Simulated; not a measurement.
H3Si (SMILES [SiH3-]), charge -1, singlet, at the geometry of the source list (a gas-phase anion, which may not be bound at this level). Base run: the program with CCSD/3-21G.

Here is a job for the program.
Input:
```yaml
crystal:
  periodic: [false, false, false]
  atoms:
    - {symbol: Si, position_ang: [0.21403400, 0.21403400, 0.21403400]}
    - {symbol: H, position_ang: [-0.64210100, -0.64210100, 1.07016900]}
    - {symbol: H, position_ang: [-0.64210100, 1.07016900, -0.64210100]}
    - {symbol: H, position_ang: [1.07016900, -0.64210100, -0.64210100]}
basis:
  gaussian:
    orbitals: 3-21G.json
total_charge: -1
magnetization: {spin_polarized: false}
correlation: {method: ccsd}
```
The basis file holds 3-21G in the JSON format of the Basis Set Exchange.

Variants of this job, named by their change:

| change | ΔE vs base (mEh) | MP2 correlation (Eh) | CC correlation without the perturbative part (Eh) | basis functions |
|---|---|---|---|---|
| base | 0.000 | -0.05802 | -0.07795 | 19 |
| method = rpa | -6.381 | - | - | 19 |
| method = ccsd_t | -0.914 | -0.05802 | -0.07795 | 19 |
| diis_vectors = 4 | 0.000 | -0.05802 | -0.07795 | 19 |
| method = bccd | 0.023 | -0.05802 | -0.07793 | 19 |
| accuracy = high | -0.004 | -0.05802 | -0.07795 | 19 |
| fitting = cc-pVTZ-JKFIT (mean field), cc-pVTZ-RIFIT (correlation) | -0.060 | -0.05800 | -0.07794 | 19 |
| electrons = all | -5.147 | -0.06360 | -0.08310 | 19 |
| diis_vectors = 2 | 0.000 | -0.05802 | -0.07795 | 19 |
| lower_state_search = off | 0.000 | -0.05802 | -0.07795 | 19 |

A gas-phase anion may not be bound at this level; its values then depend on the basis.
